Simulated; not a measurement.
The Li1–H2 bond of LiH is stretched (multiplicity 1).


Correlated levels freeze the cores.

Programs: an electronic-structure code (Gaussian orbitals).

FIC-MRCISD+Q on CASSCF(2,2)/cc-pVTZ, total energies (hartree):

```json
[
 {"R (Å)": "1.591", "CASSCF": "-8.002924", "MRCISD": "-8.021961", "weight c² of the reference": "0.98564"},
 {"R (Å)": "2.784", "CASSCF": "-7.960771", "MRCISD": "-7.969896", "weight c² of the reference": "0.99233"},
 {"R (Å)": "6.363", "CASSCF": "-7.932517", "MRCISD": "-7.932534", "weight c² of the reference": "0.99998"}
]
```

### Question
Add the Davidson correction (E_MRCISD − E_CASSCF)(1 − c²)/c² and give the energies above the first point at the three levels.

### Answer

Corrections (hartree): -0.000277, -0.000070, 0.000000. Above the first point (kcal/mol):
- R = 2.784 Å: CASSCF 26.5, MRCISD 32.7, with the correction 32.8
- R = 6.363 Å: CASSCF 44.2, MRCISD 56.1, with the correction 56.3

The program is a first-principles code.
